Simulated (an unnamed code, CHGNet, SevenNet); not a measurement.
**HgS (P3₂21, No. 154): properties by level of theory**

```json
[
 {"level (code)": "CHGNet 0.3.0 (CHGNet)", "lattice constant a (Å)": "4.498", "c axis length (Å)": "…"},
 {"level (code)": "SevenNet-0 (SevenNet)", "lattice constant a (Å)": "4.394", "c axis length (Å)": "…"},
 {"level (code)": "PBE (unnamed code)", "lattice constant a (Å)": "4.464", "c axis length (Å)": "9.761"},
 {"level (code)": "PBE-D3(BJ) (unnamed code)", "lattice constant a (Å)": "…", "c axis length (Å)": "9.502"}
]
```

Question: What belongs in the gaps?

Answer: 
- CHGNet 0.3.0 (CHGNet), c axis length (Å): 9.918
- SevenNet-0 (SevenNet), c axis length (Å): 9.778
- PBE-D3(BJ) (unnamed code), lattice constant a (Å): 4.162

Caveats: PBE's cell for this phase (cinnabar) is over a tenth larger in volume than the published one, since plain PBE lacks the dispersion attraction between the Hg–S chains; with D3(BJ) the cell shrinks. The unnamed code's density-functional and Hartree–Fock values are scalar-relativistic unless marked +SOC, with PAW data made under PBE.

The computed numbers hold no vibrational or temperature effects.
